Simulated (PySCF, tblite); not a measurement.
**formamide (CH3NO): isotopologues and vibrational averages**

How do isotopes change the rotational constants and shieldings of formamide (CH3NO) (`NC=O`)?

Computed with tblite 0.8.0 (tight binding) and PySCF 2.14.0 (DFT, with response routines of our own); each step states its level. Atoms count from 0 throughout.

### 1 The molecule as given

6 atoms, charge 0, multiplicity 1; geometry from: force field or distance geometry start.

Bonds of the start (Å): C1–H5 1.06, C1–O2 1.33, N0–C1 1.39, N0–H3 1.10, N0–H4 1.08.

### 2 GFN2-xTB relaxation, lowest of a short conformer search

Job settings and geometry (Å):

```
{"job": {"xc": "GFN2-xTB", "basis": "xTB", "kind": "relax"}, "charge": 0, "multiplicity": 1}
N     -0.696800    -0.078800     0.115300
C      0.644500     0.123700    -0.168700
O      1.461800    -0.911400    -0.309700
H     -1.429900     0.197500    -0.656200
H     -0.992400    -0.438500     1.090100
H      1.025300     1.115500    -0.157100
```

On the command line:

```console
$ OMP_NUM_THREADS=1 python ens_run.py task.json out
```

One launch serves the whole session.

Log:

```text
step      E/eV     max force
  0    -287.88775    7.130
  1    -288.46096    6.663
  2    -288.68949    1.908
  3    -288.75009    0.846
  4    -288.79824    0.814
  5    -288.83388    1.129
  6    -289.06025    2.683
  7    -289.12534    4.394
  8    -289.31505    1.418
  9    -289.44830    0.988
 10    -289.52388    1.171
 11    -289.56146    0.809
 12    -289.58639    0.511
 13    -289.59706    0.402
 14    -289.60516    0.357
 15    -289.61910    0.310
 16    -289.62733    0.260
 17    -289.63306    0.236
 18    -289.63915    0.314
 19    -289.64210    0.230
 20    -289.64347    0.233
 21    -289.64445    0.082
 22    -289.64497    0.063
 23    -289.64515    0.050
 24    -289.64524    0.025
 25    -289.64528    0.020
 26    -289.64530    0.017
 27    -289.64531    0.010
 28    -289.64532    0.009
 29    -289.64533    0.008
 30    -289.64534    0.009
 31    -289.64535    0.005
 32    -289.64535    0.004
```

Relaxing gained 1.758 eV and moved the atoms by 0.49 Å on average (rms).

### 3 Tight optimisation and Hessian

Job settings and geometry (Å):

```
{"job": {"xc": "PBE0", "basis": "pcSseg-1", "grid": 2, "temperatures": [298.15, 350], "kind": "geom"}, "charge": 0, "multiplicity": 1}
N     -0.668471    -0.052928     0.120891
C      0.647494     0.053434    -0.144296
O      1.474454    -0.767730     0.147356
H     -1.330560     0.655197    -0.138569
H     -1.001596    -0.876028     0.597465
H      0.891170     0.996016    -0.669146
```

Log:

```text
step   0  E = -4617.5079746 eV  max force = 0.43684
step   1  E = -4617.5128115 eV  max force = 0.04380
step   2  E = -4617.5128637 eV  max force = 0.00755
step   3  E = -4617.5128647 eV  max force = 0.00050
step   4  E = -4617.5128647 eV  max force = 0.00050
step   5  E = -4617.5128647 eV  max force = 0.00015
harmonic wavenumbers (cm-1): 244.1 570.4 652.2 1050.0 1059.5 1284.2 1423.9 1602.9 1851.0 2960.5 3590.9 3733.4
```

It took 61 s on 1 thread of Arm Neoverse V1, shared host; peak memory 0.37 GiB.

### 4 Displacements along the modes, parent

Job settings and geometry (Å):

```
{"job": {"xc": "PBE0", "basis": "pcSseg-1", "grid": 2, "temperatures": [298.15, 350], "kind": "vib", "mass_numbers": [14, 12, 16, 1, 1, 1]}, "charge": 0, "multiplicity": 1}
N     -0.673068    -0.057149     0.123652
C      0.649409     0.052995    -0.144262
O      1.485590    -0.768294     0.145555
H     -1.328618     0.660796    -0.142082
H     -1.012394    -0.880788     0.602022
H      0.891571     1.000402    -0.671182
```

Log:

```text
mode    cm-1    km/mol   phi_rrr   E(+)/cm-1  E(-)/cm-1
  1    244.12   240.86      -7.2     126.97     127.62
  2    570.42    12.35      25.6     104.60     102.72
  3    652.23    24.83       0.7     122.74     122.88
  4   1049.98     0.35       0.3     190.49     190.56
  5   1059.51     2.26     110.0     195.39     187.49
  6   1284.16    98.15    -240.0     222.73     240.03
  7   1423.94     5.92     -36.8     255.44     258.05
  8   1602.87    81.35     151.1     294.45     283.56
  9   1851.04   412.86    -463.4     317.26     350.58
 10   2960.49   105.16    1964.1     609.22     468.31
 11   3590.86    45.24    1635.8     708.68     591.13
 12   3733.39    61.52    -610.5     653.94     697.76
```

Run time: 53 s. Hardware: 1 thread of Arm Neoverse V1, shared host; peak memory 0.36 GiB.

### 5 Displacements along the modes, 2H at atom 4

Job settings and geometry (Å):

```
{"job": {"xc": "PBE0", "basis": "pcSseg-1", "grid": 2, "temperatures": [298.15, 350], "kind": "vib", "mass_numbers": [14, 12, 16, 1, 2, 1]}, "charge": 0, "multiplicity": 1}
N     -0.673068    -0.057149     0.123652
C      0.649409     0.052995    -0.144262
O      1.485590    -0.768294     0.145555
H     -1.328618     0.660796    -0.142082
H     -1.012394    -0.880788     0.602022
H      0.891571     1.000402    -0.671182
```

Log:

```text
mode    cm-1    km/mol   phi_rrr   E(+)/cm-1  E(-)/cm-1
  1    224.69   209.54      -6.7     109.10     109.64
  2    507.41    10.79      22.1      93.10      91.47
  3    564.47     0.56       1.3     104.53     104.62
  4    995.35     2.19      20.7     180.19     178.72
  5   1046.30     0.02       0.3     189.84     189.92
  6   1188.95    49.22     184.2     220.90     207.64
  7   1419.88    17.98      10.7     256.33     255.60
  8   1496.60   125.08    -112.4     265.94     274.04
  9   1846.14   390.30     482.1     350.41     315.75
 10   2660.83    41.46    1429.3     533.94     431.30
 11   2960.62   102.44   -1963.2     468.37     609.21
 12   3685.04    54.41    2325.7     753.73     586.91
```

Run time: 54 s. Hardware: 1 thread of Arm Neoverse V1, shared host; peak memory 0.42 GiB.

### 6 Displacements along the modes, 2H at atom 5

Job settings and geometry (Å):

```
{"job": {"xc": "PBE0", "basis": "pcSseg-1", "grid": 2, "temperatures": [298.15, 350], "kind": "vib", "mass_numbers": [14, 12, 16, 1, 1, 2]}, "charge": 0, "multiplicity": 1}
N     -0.673068    -0.057149     0.123652
C      0.649409     0.052995    -0.144262
O      1.485590    -0.768294     0.145555
H     -1.328618     0.660796    -0.142082
H     -1.012394    -0.880788     0.602022
H      0.891571     1.000402    -0.671182
```

Log:

```text
mode    cm-1    km/mol   phi_rrr   E(+)/cm-1  E(-)/cm-1
  1    244.10   241.16       7.2     127.76     127.11
  2    563.39    11.98     -23.9     101.52     103.28
  3    638.81    22.15       0.8     121.49     121.63
  4    883.99     0.81       0.0     159.52     159.59
  5    972.81     4.87     -52.1     173.46     177.21
  6   1131.71     2.97     -18.8     203.44     204.76
  7   1276.32    74.34    -227.5     221.78     238.16
  8   1598.05    69.61    -152.0     282.68     293.64
  9   1827.59   421.43     406.4     344.22     315.00
 10   2194.63    99.79    1179.5     440.36     355.65
 11   3590.84    45.43    1636.0     708.68     591.12
 12   3733.34    62.39    -611.0     653.91     697.77
```

Wall time 54 s (1 thread of Arm Neoverse V1, shared host); peak memory 0.36 GiB.

### 7 Displacements along the modes, 17O at atom 2, 2H at atom 4

Job settings and geometry (Å):

```
{"job": {"xc": "PBE0", "basis": "pcSseg-1", "grid": 2, "temperatures": [298.15, 350], "kind": "vib", "mass_numbers": [14, 12, 17, 1, 2, 1]}, "charge": 0, "multiplicity": 1}
N     -0.673068    -0.057149     0.123652
C      0.649409     0.052995    -0.144262
O      1.485590    -0.768294     0.145555
H     -1.328618     0.660796    -0.142082
H     -1.012394    -0.880788     0.602022
H      0.891571     1.000402    -0.671182
```

Log:

```text
mode    cm-1    km/mol   phi_rrr   E(+)/cm-1  E(-)/cm-1
  1    224.69   209.59       6.7     109.67     109.12
  2    503.13    10.42      21.7      92.30      90.70
  3    563.49     0.49       1.4     104.39     104.47
  4    990.57     1.91      21.3     179.37     177.85
  5   1045.28     0.01       0.3     189.67     189.75
  6   1188.06    48.51     181.4     220.63     207.58
  7   1415.85    18.44     -16.1     254.69     255.80
  8   1495.27   123.26    -109.0     265.85     273.71
  9   1829.27   385.48    -457.4     313.55     346.45
 10   2660.83    41.46   -1429.3     431.30     533.94
 11   2960.62   102.41   -1963.2     468.37     609.21
 12   3685.04    54.45    2325.7     753.73     586.91
```

It took 54 s on 1 thread of Arm Neoverse V1, shared host; peak memory 0.36 GiB.

### 8 Displacements along the modes, 2H at atom 3

Job settings and geometry (Å):

```
{"job": {"xc": "PBE0", "basis": "pcSseg-1", "grid": 2, "temperatures": [298.15, 350], "kind": "vib", "mass_numbers": [14, 12, 16, 2, 1, 1]}, "charge": 0, "multiplicity": 1}
N     -0.673068    -0.057149     0.123652
C      0.649409     0.052995    -0.144262
O      1.485590    -0.768294     0.145555
H     -1.328618     0.660796    -0.142082
H     -1.012394    -0.880788     0.602022
H      0.891571     1.000402    -0.671182
```

Log:

```text
mode    cm-1    km/mol   phi_rrr   E(+)/cm-1  E(-)/cm-1
  1    196.83   133.57       6.6      84.31      83.77
  2    539.95    11.48     -12.7      97.76      98.70
  3    609.49    77.19      -0.0     117.24     117.12
  4    903.62     1.11     -85.6     159.84     166.00
  5   1049.94     0.29      -0.3     190.55     190.48
  6   1284.06    95.95     235.4     239.85     222.88
  7   1394.54    32.48     -43.4     249.80     252.96
  8   1472.48    46.41    -105.3     261.54     269.10
  9   1849.36   406.38     468.4     350.46     316.79
 10   2688.96    43.96   -1433.1     436.23     539.13
 11   2960.45   103.65   -1963.9     468.31     609.21
 12   3650.60    52.66   -2309.2     581.28     746.92
```

Wall time 54 s (1 thread of Arm Neoverse V1, shared host); peak memory 0.36 GiB.

### 9 Displacements along the modes, 13C at atom 1

Job settings and geometry (Å):

```
{"job": {"xc": "PBE0", "basis": "pcSseg-1", "grid": 2, "temperatures": [298.15, 350], "kind": "vib", "mass_numbers": [14, 13, 16, 1, 1, 1]}, "charge": 0, "multiplicity": 1}
N     -0.673068    -0.057149     0.123652
C      0.649409     0.052995    -0.144262
O      1.485590    -0.768294     0.145555
H     -1.328618     0.660796    -0.142082
H     -1.012394    -0.880788     0.602022
H      0.891571     1.000402    -0.671182
```

Log:

```text
mode    cm-1    km/mol   phi_rrr   E(+)/cm-1  E(-)/cm-1
  1    244.10   240.78      -7.2     126.92     127.57
  2    565.91    12.48      25.8     103.76     101.87
  3    649.52    24.16       0.7     122.34     122.48
  4   1036.07     0.60       0.3     188.04     188.11
  5   1058.95     2.61     111.9     195.36     187.32
  6   1262.11    96.21    -240.5     218.76     236.09
  7   1420.95     7.16     -28.0     255.23     257.20
  8   1600.98    74.38     150.2     294.09     283.26
  9   1806.15   393.71    -450.7     309.60     342.01
 10   2951.59   100.96    1953.9     607.22     467.04
 11   3590.85    45.05    1635.8     708.68     591.12
 12   3733.38    61.61    -610.3     653.94     697.75
```

Wall time 52 s (1 thread of Arm Neoverse V1, shared host); peak memory 0.36 GiB.

### 10 Displacements along the modes, 15N at atom 0, 2H at atom 4

Job settings and geometry (Å):

```
{"job": {"xc": "PBE0", "basis": "pcSseg-1", "grid": 2, "temperatures": [298.15, 350], "kind": "vib", "mass_numbers": [15, 12, 16, 1, 2, 1]}, "charge": 0, "multiplicity": 1}
N     -0.673068    -0.057149     0.123652
C      0.649409     0.052995    -0.144262
O      1.485590    -0.768294     0.145555
H     -1.328618     0.660796    -0.142082
H     -1.012394    -0.880788     0.602022
H      0.891571     1.000402    -0.671182
```

Log:

```text
mode    cm-1    km/mol   phi_rrr   E(+)/cm-1  E(-)/cm-1
  1    222.76   207.98       6.7     108.65     108.10
  2    506.34    10.62     -22.2      91.26      92.90
  3    563.93     0.45       1.4     104.49     104.57
  4    982.69     1.91      22.3     177.98     176.40
  5   1045.85     0.01      -0.3     189.85     189.77
  6   1182.99    53.86    -189.4     206.37     220.00
  7   1418.50    20.84       7.7     255.97     255.46
  8   1484.79   117.68    -103.7     264.12     271.59
  9   1845.18   386.65    -486.7     315.42     350.41
 10   2649.42    39.25   -1423.4     429.44     531.65
 11   2960.62   102.48   -1963.2     468.36     609.21
 12   3676.07    53.15    2319.5     751.86     585.49
```

Wall time 52 s (1 thread of Arm Neoverse V1, shared host); peak memory 0.36 GiB.

### 11 Vibrational averages by isotopologue

Job settings and geometry (Å):

```
{"job": {"xc": "PBE0", "basis": "pcSseg-1", "grid": 2, "temperatures": [298.15, 350], "kind": "iso"}, "charge": 0, "multiplicity": 1}
N     -0.673068    -0.057149     0.123652
C      0.649409     0.052995    -0.144262
O      1.485590    -0.768294     0.145555
H     -1.328618     0.660796    -0.142082
H     -1.012394    -0.880788     0.602022
H      0.891571     1.000402    -0.671182
```

Log:

```text
parent
  Be/MHz 73850.466 11419.222 9889.973
  B0/MHz 72849.728 11359.291 9829.862
  ZPE/cm-1 10011.5
  <sigma>(0 K)/ppm 140.408 21.015 -128.113 26.575 26.471 22.917
2H at atom 4
  Be/MHz 62092.408 11040.305 9373.632
  B0/MHz 61359.574 10994.703 9326.884
  ZPE/cm-1 9298.1
  <sigma>(0 K)/ppm 140.982 21.177 -127.059 26.578 26.575 22.929
2H at atom 5
  Be/MHz 55567.108 11418.811 9472.294
  B0/MHz 54894.769 11358.305 9411.97
  ZPE/cm-1 9327.8
  <sigma>(0 K)/ppm 140.554 21.148 -127.467 26.570 26.476 23.020
17O at atom 2, 2H at atom 4
  Be/MHz 61730.749 10734.859 9144.626
  B0/MHz 61003.157 10691.344 9099.682
  ZPE/cm-1 9281.0
  <sigma>(0 K)/ppm 140.990 21.196 -126.974 26.578 26.575 22.930
2H at atom 3
  Be/MHz 72373.129 10500.076 9169.711
  B0/MHz 71313.975 10453.391 9123.034
  ZPE/cm-1 9300.1
  <sigma>(0 K)/ppm 141.235 21.328 -126.160 26.663 26.476 22.925
13C at atom 1
  Be/MHz 72170.951 11417.205 9857.743
  B0/MHz 71215.764 11358.129 9798.378
  ZPE/cm-1 9960.3
  <sigma>(0 K)/ppm 140.453 21.052 -127.893 26.576 26.472 22.920
15N at atom 0, 2H at atom 4
  Be/MHz 62027.209 10753.319 9164.517
  B0/MHz 61291.955 10707.428 9117.962
  ZPE/cm-1 9269.6
  <sigma>(0 K)/ppm 141.019 21.198 -126.936 26.580 26.576 22.930
```

Rotational constants (MHz) at equilibrium and in the ground state:

```
               isotopologue                        Be                        B0  zero-point change (cm⁻¹)
                     parent  73850.5, 11419.2, 9890.0  72849.7, 11359.3, 9829.9                       0.0
               2H at atom 4  62092.4, 11040.3, 9373.6  61359.6, 10994.7, 9326.9                    -713.4
               2H at atom 5  55567.1, 11418.8, 9472.3  54894.8, 11358.3, 9412.0                    -683.7
17O at atom 2, 2H at atom 4  61730.7, 10734.9, 9144.6  61003.2, 10691.3, 9099.7                    -730.5
               2H at atom 3  72373.1, 10500.1, 9169.7  71314.0, 10453.4, 9123.0                    -711.4
              13C at atom 1  72171.0, 11417.2, 9857.7  71215.8, 11358.1, 9798.4                     -51.2
15N at atom 0, 2H at atom 4  62027.2, 10753.3, 9164.5  61292.0, 10707.4, 9118.0                    -741.9
```

Shieldings of the first species (ppm): at equilibrium, the vibrational parts at 0 K, and the averages:

```
atom  equilibrium  anharmonic  harmonic      0 K  298.15 K    350 K
  N0       147.97        0.01     -7.57   140.41    139.64   139.42
  C1        25.33       -1.46     -2.85    21.02     19.17    18.61
  O2      -103.24       -6.72    -18.15  -128.11   -138.46  -141.75
  H3        26.93        0.29     -0.65    26.57     26.66    26.68
  H4        26.95        0.10     -0.58    26.47     26.55    26.57
  H5        23.47       -0.20     -0.35    22.92     22.85    22.83
```

Isotope effects on the shieldings at 0 K (ppb; positive means more shielded):

```
atom  2H at atom 4  2H at atom 5  17O at atom 2, 2H at atom 4  2H at atom 3  13C at atom 1  15N at atom 0, 2H at atom 4
  N0           574           146                          582           827             44                          610
  C1           162           133                          181           313             37                          183
  O2          1053           646                         1139          1952            219                         1177
  H3             3            -5                            4            88              2                            5
  H4           104             5                          104             5              2                          105
  H5            12           103                           13             8              3                           13
```

### 12 Outcome

```
                  quantity                         value
               point group                            Cs
   B0 of the first species  72849.7, 11359.3, 9829.9 MHz
         zero-point energy                    10011 cm⁻¹
zero-point change of σ(O2)                    -24.87 ppm
```

Zero-point motion changes the shielding of O2 most, by -24.87 ppm. The largest secondary isotope effect is 1952 ppb on O2, 3 bonds from the change (2H at atom 3). The job flags a low mode; perturbation theory is less sure for low modes. Internal rotors are held in one well.
